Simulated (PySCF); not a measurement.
Ground-state electric properties of a mixed set of molecules.

All values: CAM-B3LYP/def2-SVPD (PySCF) at GFN2-xTB geometries, gas phase, one conformer each. Core orbitals are frozen in the response; Δα² is half the sum of the squared differences of the principal polarisabilities. Dipoles and anisotropies that the point group forbids are given as zero.

Question: Rank by dipole moment, highest first.
A. `N#Cc1c(Cl)nnn1[SiH3]`
B. `[O:1]=[CH:2][C:3]1=[CH:4][C@:5]([F:6])([SiH2:7][F:8])[O:9]1` with O1–C2–C3–C4 -5°, C4–C5–Si7–F8 -39°
C. phosphorus pentafluoride, `FP(F)(F)(F)F`
D. `C[C@H]1[SiH2]C(F)=C1C#N`
E. methanimine (`C=N`)
F. `[OH:1][CH2:2][C:3]([F:4])([F:5])[F:6]` with H–O1–C2–C3 -59°

Answer: D (5.18 D), A (3.08 D), B (2.71 D), E (1.97 D), F (1.73 D), C (0.00 D).

Question: Rank by HOMO energy, lowest first.
A. `FP(F)(F)(F)F`
B. `O=CC1=C[C@](F)([SiH2]F)O1`
C. `N#Cc1c(Cl)nnn1[SiH3]`
D. `OCC(F)(F)F`
E. `ClC1=CC=C[SiH2]1`

Answer: A (-13.95 eV), D (-10.53 eV), C (-9.29 eV), B (-9.08 eV), E (-7.85 eV).

Question: Rank by HOMO–LUMO gap, highest first.
A. `C1(C#N)=C([SiH2][C@@H]1C)F`
B. `FP(F)(F)(F)F`
C. `N#Cc1ccccc1F`
D. `OCC(F)(F)F`
E. `O=CC1=C[C@](F)([SiH2]F)O1`
F. `ClC1=CC=C[SiH2]1`

Answer: B (14.24 eV), D (11.46 eV), A (8.58 eV), C (8.37 eV), E (7.34 eV), F (7.18 eV).

All values together:

```json
{"SMILES": "OCC(F)(F)F", "formula": "C2H3F3O", "μ (D)": "1.73", "HOMO (eV)": "-10.53", "LUMO (eV)": "0.94", "α (Å³)": "5.01", "Δα (Å³)": "0.48", "electrons": "50", "α per electron (Å³)": "0.100"}
{"SMILES": "N#Cc1ccccc1F", "formula": "C7H4FN", "μ (D)": "5.50", "HOMO (eV)": "-9.17", "LUMO (eV)": "-0.80", "α (Å³)": "12.34", "Δα (Å³)": "8.89", "electrons": "62", "α per electron (Å³)": "0.199"}
{"SMILES": "N#Cc1c(Cl)nnn1[SiH3]", "formula": "C3H3ClN4Si", "μ (D)": "3.08", "HOMO (eV)": "-9.29", "LUMO (eV)": "-1.01", "α (Å³)": "14.38", "Δα (Å³)": "7.58", "electrons": "80", "α per electron (Å³)": "0.180"}
{"SMILES": "FP(F)(F)(F)F", "formula": "PF5", "μ (D)": "0.00", "HOMO (eV)": "-13.95", "LUMO (eV)": "0.29", "α (Å³)": "3.89", "Δα (Å³)": "0.15", "electrons": "60", "α per electron (Å³)": "0.065"}
{"SMILES": "C[C@H]1[SiH2]C(F)=C1C#N", "formula": "C5H6FNSi", "μ (D)": "5.18", "HOMO (eV)": "-9.21", "LUMO (eV)": "-0.63", "α (Å³)": "13.04", "Δα (Å³)": "6.64", "electrons": "66", "α per electron (Å³)": "0.198"}
{"SMILES": "O=CC1=C[C@](F)([SiH2]F)O1", "formula": "C4H4F2O2Si", "μ (D)": "2.71", "HOMO (eV)": "-9.08", "LUMO (eV)": "-1.75", "α (Å³)": "11.52", "Δα (Å³)": "5.48", "electrons": "76", "α per electron (Å³)": "0.152"}
{"SMILES": "ClC1=CC=C[SiH2]1", "formula": "C4H5ClSi", "μ (D)": "1.77", "HOMO (eV)": "-7.85", "LUMO (eV)": "-0.67", "α (Å³)": "12.38", "Δα (Å³)": "5.85", "electrons": "60", "α per electron (Å³)": "0.206"}
{"SMILES": "C=N", "formula": "CH3N", "μ (D)": "1.97", "HOMO (eV)": "-9.07", "LUMO (eV)": "0.75", "α (Å³)": "3.21", "Δα (Å³)": "1.63", "electrons": "16", "α per electron (Å³)": "0.200"}
```

Conformers: `[OH:1][CH2:2][C:3]([F:4])([F:5])[F:6]` with H–O1–C2–C3 -59°; `[O:1]=[CH:2][C:3]1=[CH:4][C@:5]([F:6])([SiH2:7][F:8])[O:9]1` with O1–C2–C3–C4 -5°, C4–C5–Si7–F8 -39°.

Question: How closely does the mean polarisability follow the number of electrons in this set?

Answer: The correlation coefficient is 0.75; α per electron runs from 0.065 to 0.206 Å³.

Timing: 8 timed runs behind this (TDDFT CAM-B3LYP/def2-SVPD; inputs of 5 to 14 atoms) took 2 s to 3 min of wall time each (median 37 s), on one thread of AMD EPYC 9R45 or Intel Xeon at 2.5 GHz (where recorded). Some hosts were shared, so the times are rough.
